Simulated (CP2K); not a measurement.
**C2HClFO+ (SMILES [O+]#CC(F)Cl): AM1**

Aim: the energy change on altering one bond length of C2HClFO+ at AM1, from 2 runs. 

Program for the calculation: CP2K 2026.2.

7 further runs of the same task are left out: 4 that didn't finish, 3 set aside as unsound or not needed.

## Step 1: The structure to begin with

The species is C2HClFO+ (6 atoms), meant as a singlet with charge +1. As SMILES, `[O+]#CC(F)Cl`. The coordinates come from a GFN2-xTB relaxation.

Bond lengths: O1–C2 1.116 Å, C2–C3 1.434 Å, C3–F4 1.318 Å, C3–Cl5 1.862 Å, C3–H6 1.107 Å. Angles: O1–C2–C3 178.1°, C2–C3–F4 116.3°, C2–C3–Cl5 86.6°, F4–C3–Cl5 113.1°, C2–C3–H6 116.5°, F4–C3–H6 110.6°, Cl5–C3–H6 111.8°.

## Step 2: Energy and forces at AM1

File molecule.inp:

```
&FORCE_EVAL
    METHOD QUICKSTEP
    &DFT
        CHARGE 1
        &QS
            METHOD AM1
            EPS_DEFAULT 1.0E-10
            &SE
                &COULOMB
                    CUTOFF [angstrom] 50
                    RC_RANGE [angstrom] 0
                &END COULOMB
                &EXCHANGE
                    CUTOFF [angstrom] 50
                    RC_RANGE [angstrom] 0
                &END EXCHANGE
            &END SE
        &END QS
        &POISSON
            PERIODIC NONE
            POISSON_SOLVER ANALYTIC
        &END POISSON
        &SCF
            SCF_GUESS ATOMIC
            EPS_SCF 1.0E-07
            MAX_SCF 80
            &DIAGONALIZATION
                ALGORITHM STANDARD
            &END DIAGONALIZATION
            &MIXING
                METHOD DIRECT_P_MIXING
                ALPHA 0.4
            &END MIXING
        &END SCF
        &PRINT
            &MOMENTS
                PERIODIC F
                REFERENCE COM
                MAX_MOMENT 1
            &END MOMENTS
            &MO ON
                ENERGIES T
                OCCUPATION_NUMBERS T
                NDIGITS 6
                &EACH
                    QS_SCF 0
                &END EACH
                ADD_LAST NUMERIC
            &END MO
            &HIRSHFELD OFF
            &END HIRSHFELD
        &END PRINT
    &END DFT
    &SUBSYS
        &CELL
            ABC 10.8 10.2 10.6
            PERIODIC NONE
        &END CELL
        &COORD
            SCALED T
            O    0.62818704   0.39916814   0.62033726
            C    0.55186852   0.43035539   0.55599198
            C    0.45603519   0.47433578   0.47243726
            F    0.42627222   0.39424461   0.37966274
            Cl   0.56547407   0.60575539   0.42314104
            H    0.37181296   0.51513676   0.51724953
        &END COORD
    &END SUBSYS
    &PRINT
        &FORCES ON
        &END FORCES
    &END PRINT
&END FORCE_EVAL

&GLOBAL
    PROJECT_NAME molecule
    RUN_TYPE ENERGY_FORCE
    PRINT_LEVEL MEDIUM
&END GLOBAL
```

Run with:

```
$ OMP_NUM_THREADS=1 cp2k.psmp molecule.inp > molecule.out
```

Standard output:

```text
CP2K| version string:                                       CP2K version 2026.2
[...]
 GLOBAL| Method name                                                        CP2K
[...]
 GLOBAL| Run type                                                   ENERGY_FORCE
[...]
                             - Atoms:                                          6
[...]
                             - Spherical basis functions:                     21
[...]
 Number of electrons:                                                         28
[...]
     1 P_Mix/Diag. 0.40E+00    0.0     0.67952355       -46.8950638621 -4.69E+01
[...]
    22 DIIS/Diag.  0.65E-07    0.0     0.00000006       -52.8700781542 -6.39E-14
  *** SCF run converged in    22 steps ***
  Core-core repulsion energy [eV]:                           2049.10245215594932
  Core Hamiltonian energy [eV]:                             -2319.45912399622557
  Two-electron integral energy [eV]:                        -2336.62263867840920
  Electronic energy [eV]:                                   -3487.77044333543017
  Total energy [eV]:                                        -1438.66799117948108
  Atomic reference energy [eV]:                              1445.35588337899389
  Heat of formation [kcal/mol]:                               154.22647018078308
[...]
 SE_DIPOLE| Moment [Debye]          0.83627656       1.57911135      -3.67130495
 SE_DIPOLE| Derivative [a.u.]       0.00000000       0.00000000       0.00000000
 ENERGY| Total FORCE_EVAL ( QS ) energy [hartree]            -52.870078154178501
 FORCES| Atomic forces [hartree/bohr]
 FORCES|   Atom     x               y               z               |f|
 FORCES|      1  8.35559755E-02 -3.12006681E-02  6.98524030E-02   1.13289192E-01
 FORCES|      2 -5.72213698E-02 -1.41150544E-03 -2.42045177E-02   6.21460875E-02
 FORCES|      3  1.40929256E-02  4.82667343E-02 -1.18336821E-02   5.16558247E-02
 FORCES|      4 -1.58484601E-02 -3.51974439E-02 -3.93606253E-02   5.51297793E-02
 FORCES|      5 -1.29892574E-02  8.72609869E-03 -7.28928690E-03   1.72626565E-02
 FORCES|      6 -1.15898139E-02  1.08167845E-02  1.28357090E-02   2.03980891E-02
 FORCES| Sum    -1.80411242E-16  1.66533454E-16  0.00000000E+00
 FORCES| Total atomic force                                       2.45523130E-16
[...]
```

It took 0.4 s on 1 thread of Arm Neoverse N1, shared host; peak memory 0.14 GiB.

## Step 3: The distorted shape, same level

File gas.inp:

```
&GLOBAL
  PROJECT gas
  RUN_TYPE ENERGY_FORCE
  PRINT_LEVEL MEDIUM
&END GLOBAL

&FORCE_EVAL
  METHOD QS
  &DFT
    CHARGE 1
    MULTIPLICITY 1
    &QS
      METHOD AM1
      EPS_DEFAULT 1.0E-10
      &SE
        &COULOMB
          CUTOFF [angstrom] 50
          RC_RANGE [angstrom] 0
        &END COULOMB
        &EXCHANGE
          CUTOFF [angstrom] 50
          RC_RANGE [angstrom] 0
        &END EXCHANGE
      &END SE
    &END QS
    &POISSON
      PERIODIC NONE
      POISSON_SOLVER ANALYTIC
    &END POISSON
    &SCF
      SCF_GUESS ATOMIC
      EPS_SCF 1.0E-07
      MAX_SCF 80
      &DIAGONALIZATION
        ALGORITHM STANDARD
      &END DIAGONALIZATION
      &MIXING
        METHOD DIRECT_P_MIXING
        ALPHA 0.4
      &END MIXING
    &END SCF
    &PRINT
      &MOMENTS
        PERIODIC F
        REFERENCE COM
        MAX_MOMENT 1
      &END MOMENTS
      &MO ON
        ENERGIES T
        OCCUPATION_NUMBERS T
        NDIGITS 6
        &EACH
          QS_SCF 0
        &END EACH
        ADD_LAST NUMERIC
      &END MO
      &HIRSHFELD OFF
      &END HIRSHFELD
    &END PRINT
  &END DFT
  &SUBSYS
    &CELL
      ABC [angstrom] 10.8 10.1 10.5
      PERIODIC NONE
    &END CELL
    &COORD
      SCALED T
      O    0.62818704   0.39568366   0.61679943
      C    0.55186852   0.42717970   0.55184133
      C    0.45603519   0.47159554   0.46749086
      F    0.42924917   0.39880158   0.38320057
      Cl   0.56547407   0.60431634   0.41772514
      H    0.37181296   0.51280050   0.51272990
    &END COORD
  &END SUBSYS
  &PRINT
    &FORCES ON
    &END FORCES
  &END PRINT
&END FORCE_EVAL
```

Run with:

```
$ OMP_NUM_THREADS=1 cp2k.psmp -i gas.inp -o gas.out
```

Standard output:

```text
CP2K| version string:                                       CP2K version 2026.2
[...]
 GLOBAL| Method name                                                        CP2K
[...]
 GLOBAL| Run type                                                   ENERGY_FORCE
[...]
                             - Atoms:                                          6
[...]
                             - Spherical basis functions:                     21
[...]
 Number of electrons:                                                         28
[...]
     1 P_Mix/Diag. 0.40E+00    0.0     0.67859305       -46.6863916806 -4.67E+01
[...]
    19 DIIS/Diag.  0.64E-07    0.0     0.00000009       -52.8301733348 -1.78E-13
  *** SCF run converged in    19 steps ***
  Core-core repulsion energy [eV]:                           2092.88554076619130
  Core Hamiltonian energy [eV]:                             -2323.33388418043705
  Two-electron integral energy [eV]:                        -2414.26756481596976
  Electronic energy [eV]:                                   -3530.46766658842171
  Total energy [eV]:                                        -1437.58212582223086
  Atomic reference energy [eV]:                              1445.35588337899389
  Heat of formation [kcal/mol]:                               179.26712217462412
[...]
 SE_DIPOLE| Moment [Debye]          1.20527652       1.99009565      -3.35043659
 SE_DIPOLE| Derivative [a.u.]       0.00000000       0.00000000       0.00000000
 ENERGY| Total FORCE_EVAL ( QS ) energy [hartree]            -52.830173334821446
 FORCES| Atomic forces [hartree/bohr]
 FORCES|   Atom     x               y               z               |f|
 FORCES|      1  8.46956617E-02 -3.16077282E-02  7.04798018E-02   1.14628993E-01
 FORCES|      2 -3.83843509E-02  1.71898631E-03 -2.03306552E-03   3.84765729E-02
 FORCES|      3  4.48115035E-02  1.59970010E-01  1.19771686E-01   2.04801688E-01
 FORCES|      4 -7.47269345E-02 -1.70738799E-01 -2.07361125E-01   2.78809054E-01
 FORCES|      5 -2.54901773E-03  2.03771756E-02 -5.65788373E-03   2.13011367E-02
 FORCES|      6 -1.38468620E-02  2.02803560E-02  2.48005867E-02   3.49012539E-02
 FORCES| Sum    -2.49800181E-16  1.11022302E-15 -2.77555756E-16
 FORCES| Total atomic force                                       1.17133791E-15
[...]
```

It took 0.43 s on 1 thread of Arm Neoverse N1, shared host; peak memory 0.14 GiB.

## Step 4: Outcome

At AM1:

| quantity | value |
| --- | --- |
| first shape: total energy | -52.87008 Eh |
| first shape: HOMO energy | -18.15 eV |
| first shape: heat of formation at this unrelaxed shape | 154.2 kcal/mol |
| first shape: largest force on an atom | 5.826 eV/Å |
| distorted shape: total energy | -52.83017 Eh |
| distorted shape: HOMO energy | -18.02 eV |
| distorted shape: heat of formation at this unrelaxed shape | 179.3 kcal/mol |
| distorted shape: largest force on an atom | 14.337 eV/Å |
| energy change with the C3–F4 bond shortened from 1.318 to 1.186 Å | 1.086 eV |

With the C3–F4 bond shortened from 1.318 to 1.186 Å the energy rises by 1.09 eV (25 kcal/mol). The first shape isn't relaxed at this level, so the change isn't measured from a minimum. The largest force (first shape) is 5.83 eV/Å: the shape isn't a stationary point for this species at this level.
